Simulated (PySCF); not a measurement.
Numbering as in the mapped SMILES `[C-:1]#[N+:2][CH:3]=[CH2:4]`; H(Xn) means a hydrogen on atom n. Ha(C4) is cis to N2; Hb(C4) is trans to N2.

GIAO shifts from PySCF on PBE0-D3(BJ)/def2-SVP geometries (one conformer, non-relativistic, equivalent nuclei averaged), against TMS at the same level and in the same medium; PCM means IEF-PCM chloroform.

Measured (solution, not stated per compound (mostly CDCl3 or CCl4); Pretsch, Buehlmann, Badertscher, Structure Determination of Organic Compounds, 4th ed. (2009)): H(C3) 5.90, Hb(C4) 5.35, Ha(C4) 5.58 ppm.

Task: Which unscaled values do B97-2/pcSseg-2, gas; PBE0/pcSseg-1, PCM; WP04/pcSseg-1, PCM; wB97X-D/pcSseg-1, PCM give, and how close are they?

Result: 
| atoms | measured | B97-2/pcSseg-2, gas | PBE0/pcSseg-1, PCM | WP04/pcSseg-1, PCM | wB97X-D/pcSseg-1, PCM |
| --- | --- | --- | --- | --- | --- |
| H(C3) | 5.90 | 6.05 | 6.19 | 5.90 | 6.17 |
| Hb(C4) | 5.35 | 5.43 | 5.94 | 5.69 | 5.93 |
| Ha(C4) | 5.58 | 5.74 | 6.17 | 5.89 | 6.16 |

Mean absolute error for 1H: B97-2/pcSseg-2, gas 0.13, PBE0/pcSseg-1, PCM 0.49, WP04/pcSseg-1, PCM 0.22, wB97X-D/pcSseg-1, PCM 0.48 ppm.

Wall times with 7 atoms in the input: WP04/pcSseg-1 NMR shielding, 7.1 s; B97-2/pcSseg-2 NMR shielding, 8.1 s; wB97X-D/pcSseg-1 NMR shielding, 8.3 s; PBE0/pcSseg-1 NMR shielding, 10 s. They ran on one thread of Arm Neoverse V1 (where recorded). Each time covers all that its run computed. Some hosts were shared, so the times are rough.
